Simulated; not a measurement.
CH4OS3, SMILES OC(S)SS, a rigid torsion scan

With the DFT code, driven from Python.

At the Python prompt:
```pycon
>>> import warnings
>>> import dft as az
>>> from ase import Atoms
>>> warnings.simplefilter("ignore", az.DeckWarning)
>>> atoms = Atoms(["O", "C", "S", "S", "S", "H", "H", "H", "H"], positions=[
...     (0.7841, 0.1825, 0.9826),
...     (0.5866, -0.4568, -0.263),
...     (-0.4552, -1.9271, -0.0356),
...     (-0.027, 0.646, -1.5511),
...     (-1.653, 1.5915, -0.6163),
...     (-0.1797, 0.4688, 1.2094),
...     (1.6108, -0.7695, -0.5852),
...     (0.4061, -2.4542, 0.9077),
...     (-0.9842, 2.6725, -0.0657),
... ])
>>> # relax first, so that the scan starts from a minimum
>>> first = (
...     az.Crystal.molecule_from_ase(atoms).calculation()
...     .basis(gaussian="6-31G*")
...     .functional("pbe")
...     .relax(force_tolerance=0.02, max_steps=80)
... )
>>> atoms.positions = first.run(threads=1, backend="cpu").report["positions_ang"]
>>> start = atoms.get_dihedral(2, 1, 0, 5)
>>> energies = {}
>>> for turn in range(0, 360, 40):
...     turned = atoms.copy()
...     turned.set_dihedral(2, 1, 0, 5, start + turn, indices=[0, 5])
...     calculation = (
...         az.Crystal.molecule_from_ase(turned).calculation()
...         .basis(gaussian="6-31G*")
...         .functional("pbe")
...     )
...     energies[round((start + turn) % 360)] = calculation.run(threads=1, backend="cpu").report["free_energy_ev"]
...
>>> floor = min(energies.values())
>>> print("dihedral S2-C1-O0-H5 (deg)   E - E(min) (kJ/mol)")
dihedral S2-C1-O0-H5 (deg)   E - E(min) (kJ/mol)
>>> for angle, e in sorted(energies.items()):
...     print(f"{angle:8d} {96.485332 * (e - floor):14.3f}  " + "#" * int(30 * (e - floor) / max(max(energies.values()) - floor, 1e-9)))
...
      22         36.176  ##########################
      62         41.614  ##############################
     102         38.902  ############################
     142         32.086  #######################
     182         30.665  ######################
     222         36.461  ##########################
     262         17.836  ############
     302          0.000
     342         13.795  #########
```

Notes:
- These settings explore the input space; basis and method may be short of convergence.
- The scan is rigid and the energies are electronic, in a modest basis. With rigid groups the curve can differ much from the relaxed path, the start wasn't checked as a minimum of this torsion, and equivalent turns needn't return to the same energy.
- Finished in 28 s on 1 thread of Intel(R) Xeon(R) Processor @ 2.30GHz, on a shared host, peak memory 0.26 GiB.
